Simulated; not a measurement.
We consider wurtzite ZnSe (metastable phase), described by RPBE (plane waves, PAW).

Run with plane-wave cutoff 520 eV, 12×12×6 k mesh (along the axes of the cell as run), Fermi–Dirac smearing 0.01 eV, scalar-relativistic PAW data made under PBE.

On both sides of the equilibrium volume: at 24.028 Å³/atom the pressure is 1.06 GPa and the direct gap at Γ 1.286 eV; at 25.009 Å³/atom they are -0.95 GPa and 1.131 eV. The fitted bulk modulus is 49.9 GPa.

**Question.** Work out the volume deformation potential of this gap and its pressure coefficient, in two ways.

**Answer.** a_V = dE_g/d ln V = (1.131 − 1.286)/ln(25.009/24.028) = -3.87 eV. Since dP = −B d ln V, dE_g/dP = −a_V/B = 78 meV/GPa. Straight from the pressures: (1.286 − 1.131)/(1.06 − (-0.95)) = 77 meV/GPa. At this level and over this range the gap at Γ widens under pressure.

Spin–orbit coupling is not included.

Note: the volume lies 9 % above that of the published cell; the bulk modulus comes from volumes at which shape and atoms were relaxed.

The program is a first-principles code.
